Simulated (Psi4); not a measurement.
# C4H8 (1-butene) at TPSSh/6-31G(d) (spherical functions)

What is the energy change on altering one bond length of C4H8 (1-butene) at TPSSh/6-31G* (spherical functions)? 

The results are computed with Psi4 1.11.

### Step 1. Starting point

C4H8: 12 atoms, total charge 0, spin state singlet. As SMILES, `C=CCC`. The shape is that of a PBE0-D4/def2-TZVP optimisation. This is one conformer, not always the lowest.

Bond lengths: C1–C2 1.325 Å, C2–C3 1.492 Å, C3–C4 1.525 Å, C1–H5 1.086 Å, C1–H6 1.084 Å, C2–H7 1.090 Å, C3–H8 1.094 Å, C3–H9 1.097 Å, C4–H10 1.093 Å, C4–H11 1.092 Å, C4–H12 1.092 Å. Some angles: C1–C2–C3 125.3°, C2–C3–C4 112.5°, C1–C2–H7 118.9°, C3–C2–H7 115.8°, C2–C1–H5 121.3°, C2–C1–H6 121.7°, C2–C3–H8 109.5°, C2–C3–H9 109.0°, C4–C3–H8 110.2°, C4–C3–H9 108.9°.

### Step 2. Energy and forces at TPSSh/6-31G(d) (spherical functions)

job.inp

```
memory 1600 MB

molecule molecule1 {
  0 1
  C     -0.102800     1.905000     0.560800
  C      0.327700     0.889700    -0.174300
  C     -0.446000    -0.352500    -0.465500
  C      0.258200    -1.608200     0.036200
  H     -1.092900     1.899200     1.007100
  H      0.512900     2.778300     0.742300
  H      1.330000     0.935100    -0.599700
  H     -1.442300    -0.274800    -0.019600
  H     -0.593000    -0.436900    -1.549400
  H      1.253200    -1.704600    -0.406500
  H      0.380200    -1.579000     1.121300
  H     -0.308300    -2.506700    -0.218800
  symmetry c1
  no_reorient
  no_com
}

set globals {
  puream               true
  e_convergence        1e-09
  d_convergence        1e-08
  scf_type             pk
  dft_radial_points    99
  dft_spherical_points 590
}

energy_value, wavefunction = gradient('tpssh/6-31G*', return_wfn=True)
print_variables()
```

Run with:

```
$ psi4 job.inp job.out -n 1
```

job.out:

```text
[...]
  Running in c1 symmetry.
[...]
  Nuclear repulsion =  117.580101092831953
[...]
  Multiplicity = 1
[...]
  Nalpha       = 16
  Nbeta        = 16
[...]
    Number of basis functions: 72
[...]
   @RKS iter   1:  -156.88252896820177   -3.24932e-01   1.08639e-02 ADIIS/DIIS
[...]
   @RKS iter  11:  -157.22962794593363   -1.30171e-11   7.90381e-09 DIIS
[...]
    Orbital Energies [Eh]
    ---------------------
    Doubly Occupied:
       1A    -10.114746     2A    -10.113124     3A    -10.105719
       4A    -10.102751     5A     -0.775247     6A     -0.703255
       7A     -0.604608     8A     -0.530991     9A     -0.448183
      10A     -0.418878    11A     -0.402912    12A     -0.359462
      13A     -0.351829    14A     -0.322415    15A     -0.312611
      16A     -0.235672
[...]
  @RKS Final Energy:  -157.22962794593363
   => Energetics <=
    Nuclear Repulsion Energy =            117.5801010928319528
    One-Electron Energy =                -442.4454645010429203
    Two-Electron Energy =                 190.0146126334612688
    DFT Exchange-Correlation Energy =     -22.3788771711839551
    Empirical Dispersion Energy =           0.0000000000000000
    VV10 Nonlocal Energy =                  0.0000000000000000
    Total Energy =                       -157.2296279459336290
[...]
 Multipole Moments:
 ------------------------------------------------------------------------------------
     Multipole            Electronic (a.u.)      Nuclear  (a.u.)        Total (a.u.)
 ------------------------------------------------------------------------------------
 L = 1.  Multiply by 2.5417464519 to convert [e a0] to [Debye]
 Dipole X            :         -0.4941416            0.4958641            0.0017226
 Dipole Y            :         -7.8955019            7.7754671           -0.1200348
 Dipole Z            :          0.2824244           -0.3403397           -0.0579153
 Magnitude           :                                                    0.1332873
[...]
  -Total Gradient:
     Atom            X                  Y                   Z
    ------   -----------------  -----------------  -----------------
       1        0.003420793629    -0.008125051908    -0.005926131516
       2       -0.006944724019     0.003327971813     0.004977019440
       3        0.004749434949    -0.000282904057     0.003027843780
       4       -0.002101722410     0.004522073648    -0.001773308440
       5        0.001474860492    -0.000827983930    -0.001087611468
       6       -0.000501766698    -0.002069347188    -0.000849901445
       7       -0.001491345462     0.000142018538     0.000855260008
       8        0.002016810181     0.000253194377    -0.000814551931
       9        0.000527412966     0.000700598609     0.002322974851
      10       -0.002170083342     0.000292041340     0.000994306398
      11       -0.000242482112    -0.000014211331    -0.002282102591
      12        0.001262537180     0.002081884028     0.000555043296
[...]
```

Wall time 77 s (1 thread of Intel Xeon Platinum 8375C at 2.90GHz (Ice Lake), shared host); peak memory 1 GiB.

### Step 3. The distorted shape: a single-point energy at TPSSh/6-31G(d) (spherical functions)

job.py

```python
import psi4

psi4.set_memory('1600 MB')
psi4.set_num_threads(1)
psi4.core.set_output_file('run.log', False)

molecule = psi4.geometry("""
C      0.196107     1.881689     0.427022
C      0.626607     0.866389    -0.308078
C     -0.147093    -0.375811    -0.599278
C      0.557107    -1.631511    -0.097578
H     -0.793993     1.875889     0.873322
H      0.811807     2.754989     0.608522
H      1.628907     0.911789    -0.733478
H     -1.442300    -0.274800    -0.019600
H     -0.294093    -0.460211    -1.683178
H      1.552107    -1.727911    -0.540278
H      0.679107    -1.602311     0.987522
H     -0.009393    -2.530011    -0.352578
symmetry c1
""")

psi4.set_options({
    'basis': '6-31G*',
    'puream': True,
    'e_convergence': 1e-09,
    'd_convergence': 1e-08,
    'scf_type': 'pk',
    'dft_radial_points': 99,
    'dft_spherical_points': 590,
})

energy_value, wavefunction = psi4.energy("tpssh", return_wfn=True)
psi4.oeprop(wavefunction, "QUADRUPOLE", "MAYER_INDICES", "MULLIKEN_CHARGES", title="TPSSH")
print(f'total energy {energy_value:.8f} hartree = {energy_value * 27.211386:.5f} eV')
```

Run with:

```
$ python job.py
```

run.log:

```text
[...]
  Running in c1 symmetry.
[...]
  Nuclear repulsion =  116.438711329188152
[...]
  Multiplicity = 1
[...]
  Nalpha       = 16
  Nbeta        = 16
[...]
    Number of basis functions: 72
[...]
   @RKS iter   1:  -156.83208526895547   -3.82492e-01   1.09777e-02 ADIIS/DIIS
[...]
   @RKS iter  12:  -157.19439766560478   -3.69482e-13   1.84296e-09 DIIS
[...]
    Orbital Energies [Eh]
    ---------------------
    Doubly Occupied:
       1A    -10.145630     2A    -10.116810     3A    -10.109759
       4A    -10.104390     5A     -0.773352     6A     -0.704610
       7A     -0.601816     8A     -0.522761     9A     -0.448584
      10A     -0.413326    11A     -0.402338    12A     -0.362370
      13A     -0.353395    14A     -0.317752    15A     -0.296917
      16A     -0.237619
[...]
  @RKS Final Energy:  -157.19439766560478
   => Energetics <=
    Nuclear Repulsion Energy =            116.4387113291881519
    One-Electron Energy =                -440.1333331496048231
    Two-Electron Energy =                 188.7921277223556160
    DFT Exchange-Correlation Energy =     -22.2919035675437165
    Empirical Dispersion Energy =           0.0000000000000000
    VV10 Nonlocal Energy =                  0.0000000000000000
    Total Energy =                       -157.1943976656047823
[...]
 Multipole Moments:
 ------------------------------------------------------------------------------------
     Multipole            Electronic (a.u.)      Nuclear  (a.u.)        Total (a.u.)
 ------------------------------------------------------------------------------------
 L = 1.  Multiply by 2.5417464519 to convert [e a0] to [Debye]
 Dipole X            :          0.4275975           -0.2675282            0.1600693
 Dipole Y            :          1.9121252           -2.0339815           -0.1218563
 Dipole Z            :         -0.3327371            0.2376464           -0.0950906
 Magnitude           :                                                    0.2225161
 L = 2.  Multiply by 1.3450342976 to convert [e a0^2] to [Debye ang]
 Quadrupole XX       :        -57.8001842           38.2881489          -19.5120352
 Quadrupole XY       :          6.0728354           -5.8495407            0.2232947
[...]
  Mulliken Charges: (a.u.)
   Center  Symbol    Alpha    Beta     Spin     Total
       1     C     3.18516  3.18516  0.00000 -0.37033
       2     C     3.02633  3.02633  0.00000 -0.05266
       3     C     3.14370  3.14370  0.00000 -0.28741
       4     C     3.23818  3.23818  0.00000 -0.47635
       5     H     0.42214  0.42214  0.00000  0.15573
       6     H     0.42298  0.42298  0.00000  0.15405
       7     H     0.42465  0.42465  0.00000  0.15071
       8     H     0.47023  0.47023  0.00000  0.05953
       9     H     0.41504  0.41504  0.00000  0.16993
      10     H     0.41998  0.41998  0.00000  0.16004
      11     H     0.41396  0.41396  0.00000  0.17208
[...]
```

The script printed:

```text
total energy -157.19439767 hartree = -4277.47743 eV
```

Wall time 81 s (1 thread of Intel Xeon Platinum 8375C at 2.90GHz (Ice Lake), shared host); peak memory 1.1 GiB.

### Step 4. Results

At TPSSh/6-31G* (spherical functions):

| quantity | value |
| --- | --- |
| first shape: total energy | -157.22963 Eh |
| first shape: dipole moment | 0.34 D |
| first shape: HOMO energy | -6.41 eV |
| first shape: LUMO energy | 0.49 eV |
| first shape: HOMO–LUMO gap | 6.90 eV |
| first shape: largest force on an atom | 0.546 eV/Å |
| distorted shape: total energy | -157.19440 Eh |
| distorted shape: dipole moment | 0.57 D |
| distorted shape: HOMO energy | -6.47 eV |
| distorted shape: LUMO energy | 0.43 eV |
| distorted shape: HOMO–LUMO gap | 6.90 eV |
| energy change with the C3–H8 bond stretched from 1.094 to 1.423 Å | 0.959 eV |

With the C3–H8 bond stretched from 1.094 to 1.423 Å the energy rises by 0.96 eV (22.1 kcal/mol). The first shape isn't relaxed at this level, so the change isn't measured from a minimum. The largest force (first shape) is 0.55 eV/Å: the shape isn't a stationary point for this species at this level.
